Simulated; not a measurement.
Born–Oppenheimer molecular dynamics of C$_{3}$H$_{5}$N$_{2}$O (11 atoms, charge -1, multiplicity 1). It starts from a relaxed structure.

These are results of RKS r2SCAN/6-31G, not measurements.

```json
{
  "ensemble": "NVT, Nosé–Hoover chain",
  "time step": "0.5 fs",
  "steps asked": "300",
  "set temperature": "300 K",
  "thermostat": "time constant 300 fs, chain length 5",
  "seed": "593397"
}
```

First frame:

```xyz
11
Properties=species:S:1:pos:R:3
O 0.404 -0.784 -1.837
H -0.168 -0.033 -2.119
C -0.939 0.883 0.590
C 0.380 0.884 0.967
N 0.907 -0.412 0.561
C -0.120 -0.967 -0.343
N -1.334 -0.245 -0.136
H -1.681 1.640 0.834
H 0.916 1.496 1.682
H 1.821 -0.401 0.105
H -0.186 -2.062 -0.303
```

What does the run give?

The run went to its last step.

| Property | Result |
| --- | --- |
| steps done | 300 |
| time covered | 150 fs |
| mean temperature over the second half | 156 K |
| spread of the potential energy over the second half | 2.5 meV per atom |
| mean potential energy of the second half above the start | 16.5 meV per atom |

The conserved energy stayed within 0.13 meV per atom of its start (net change 0.047 meV per atom), so the integration is sound. The mean temperature of the second half is 48 % below the set value. A run of 0.15 ps of so small a system gives no equilibrium averages. Limits of this set-up: no polarisation functions, an anion without diffuse functions, the dipole of an ion depends on the origin.

What happens to the structure?

The same pairs are bonded in the first frame and the last. Pairs count as bonded within 1.25 times the sum of covalent radii (0.12 Å more for H–H). This is one draw of velocities; another would differ in detail.

How do temperature and energy run in time?


| time (fs) | T (K) | potential energy less start (eV) | conserved less start (meV/atom) |
| --- | --- | --- | --- |
| 0.0 | 300 | 0.000 | 0.00 |
| 5.0 | 181 | 0.139 | 0.04 |
| 10.0 | 123 | 0.206 | 0.04 |
| 15.0 | 112 | 0.219 | 0.06 |
| 20.0 | 159 | 0.165 | 0.05 |
| 25.0 | 142 | 0.185 | 0.08 |
| 30.0 | 163 | 0.161 | 0.06 |
| 35.0 | 180 | 0.141 | 0.07 |
| 40.0 | 138 | 0.191 | 0.08 |
| 45.0 | 107 | 0.228 | 0.08 |
| 50.0 | 125 | 0.206 | 0.09 |
| 55.0 | 183 | 0.139 | 0.09 |
| 60.0 | 183 | 0.141 | 0.10 |
| 65.0 | 143 | 0.188 | 0.10 |
| 70.0 | 93 | 0.247 | 0.12 |
| 75.0 | 109 | 0.229 | 0.10 |
| 80.0 | 121 | 0.216 | 0.11 |
| 85.0 | 163 | 0.167 | 0.08 |
| 90.0 | 153 | 0.179 | 0.08 |
| 95.0 | 184 | 0.145 | 0.06 |
| 100.0 | 146 | 0.190 | 0.06 |
| 105.0 | 126 | 0.214 | 0.06 |
| 110.0 | 154 | 0.182 | 0.05 |
| 115.0 | 169 | 0.166 | 0.06 |
| 120.0 | 200 | 0.132 | 0.06 |
| 125.0 | 165 | 0.174 | 0.08 |
| 130.0 | 165 | 0.175 | 0.07 |
| 135.0 | 132 | 0.215 | 0.09 |
| 140.0 | 152 | 0.192 | 0.07 |
| 145.0 | 137 | 0.212 | 0.09 |
| 150.0 | 229 | 0.107 | 0.05 |

Run time: 18 min on 1 thread of Intel(R) Xeon(R) Processor @ 2.70GHz (shared host), peak memory 0.12 GiB.
